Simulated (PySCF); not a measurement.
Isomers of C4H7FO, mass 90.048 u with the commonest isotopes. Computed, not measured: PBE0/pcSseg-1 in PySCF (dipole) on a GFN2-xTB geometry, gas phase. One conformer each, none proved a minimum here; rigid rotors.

Question: Order these by radius of gyration √(Σ m r²/M), largest first.
A. `[CH3:1][C:2](=[O:3])[C@H:4]([CH3:5])[F:6]` with C1–C2–C4–C5 114°
B. `[CH3:1][C@@H:2]([CH:3]=[O:4])[CH2:5][F:6]` with C1–C2–C3–O4 -11°, C1–C2–C5–F6 173°
C. `[F:1][C@H:2]1[CH2:3][CH2:4][O:5][CH2:6]1` with F1–C2–C3–C4 104°, C2–C3–C4–O5 33°, C3–C4–O5–C6 -41°, C4–O5–C6–C2 31°
D. `[CH3:1][O:2][CH2:3]/[CH:4]=[CH:5]\[F:6]` with C1–O2–C3–C4 70°, O2–C3–C4–C5 -137°
E. `[CH3:1][CH2:2][O:3]/[CH:4]=[CH:5]/[F:6]` with C1–C2–O3–C4 180°, C2–O3–C4–C5 0°

Answer: E (2.043 Å), D (1.869 Å), B (1.777 Å), A (1.654 Å), C (1.544 Å).

Question: Order these by out-of-plane moment Σ m c² = (Ia + Ib − Ic)/2, smallest first.
A. `[CH3:1][C@@H:2]([CH:3]=[O:4])[CH2:5][F:6]` with C1–C2–C3–O4 -11°, C1–C2–C5–F6 173°
B. `[CH3:1][O:2][CH2:3]/[CH:4]=[CH:5]\[F:6]` with C1–O2–C3–C4 70°, O2–C3–C4–C5 -137°
C. `[F:1][C@H:2]1[CH2:3][CH2:4][O:5][CH2:6]1` with F1–C2–C3–C4 104°, C2–C3–C4–O5 33°, C3–C4–O5–C6 -41°, C4–O5–C6–C2 31°
D. `[CH3:1][CH2:2][O:3]/[CH:4]=[CH:5]/[F:6]` with C1–C2–O3–C4 180°, C2–O3–C4–C5 0°

Answer: D (3.17 u·Å²), A (9.84 u·Å²), C (17.32 u·Å²), B (26.54 u·Å²).

Question: Order these by rotational constant A, smallest first.
A. `[CH3:1][O:2][CH2:3]/[CH:4]=[CH:5]\[F:6]` with C1–O2–C3–C4 70°, O2–C3–C4–C5 -137°
B. `[F:1][C@H:2]1[CH2:3][CH2:4][O:5][CH2:6]1` with F1–C2–C3–C4 104°, C2–C3–C4–O5 33°, C3–C4–O5–C6 -41°, C4–O5–C6–C2 31°
C. `[CH3:1][CH2:2][O:3]/[CH:4]=[CH:5]/[F:6]` with C1–C2–O3–C4 180°, C2–O3–C4–C5 0°
D. `[CH3:1][C:2](=[O:3])[C@H:4]([CH3:5])[F:6]` with C1–C2–C4–C5 114°
E. `[CH3:1][C@@H:2]([CH:3]=[O:4])[CH2:5][F:6]` with C1–C2–C3–O4 -11°, C1–C2–C5–F6 173°

Answer: D (4757 MHz), E (5370 MHz), B (6344 MHz), A (7766 MHz), C (15655 MHz).

```json
{"SMILES": "F[C@H]1CCOC1", "point group": "C1", "Ia (u·Å²)": "79.66", "Ib (u·Å²)": "152.37", "Ic (u·Å²)": "197.38", "κ": "-0.60", "μa (D)": "0.11", "μb (D)": "0.86", "μc (D)": "0.86"}
{"SMILES": "COC/C=C\\F", "point group": "C1", "Ia (u·Å²)": "65.08", "Ib (u·Å²)": "275.93", "Ic (u·Å²)": "287.92", "κ": "-0.97", "μa (D)": "0.42", "μb (D)": "0.16", "μc (D)": "1.19"}
{"SMILES": "C[C@@H](C=O)CF", "point group": "C1", "Ia (u·Å²)": "94.12", "Ib (u·Å²)": "200.22", "Ic (u·Å²)": "274.66", "κ": "-0.61", "μa (D)": "1.36", "μb (D)": "1.98", "μc (D)": "0.15"}
{"SMILES": "CC(=O)[C@H](C)F", "point group": "C1", "Ia (u·Å²)": "106.24", "Ib (u·Å²)": "157.55", "Ic (u·Å²)": "228.65", "κ": "-0.22", "μa (D)": "1.03", "μb (D)": "0.64", "μc (D)": "0.47"}
{"SMILES": "CCO/C=C/F", "point group": "Cs", "Ia (u·Å²)": "32.28", "Ib (u·Å²)": "346.69", "Ic (u·Å²)": "372.64", "κ": "-0.99", "μa (D)": "2.09", "μb (D)": "1.18", "μc (D)": "0.00"}
```

Time and hardware: 5 timed runs behind this (PBE0/pcSseg-1 NMR shielding; inputs of 13 atoms) took 10 to 20 s of wall time each (median 14 s), on one thread of Intel Xeon Platinum 8488C (where recorded). Some hosts were shared, so the times are rough.
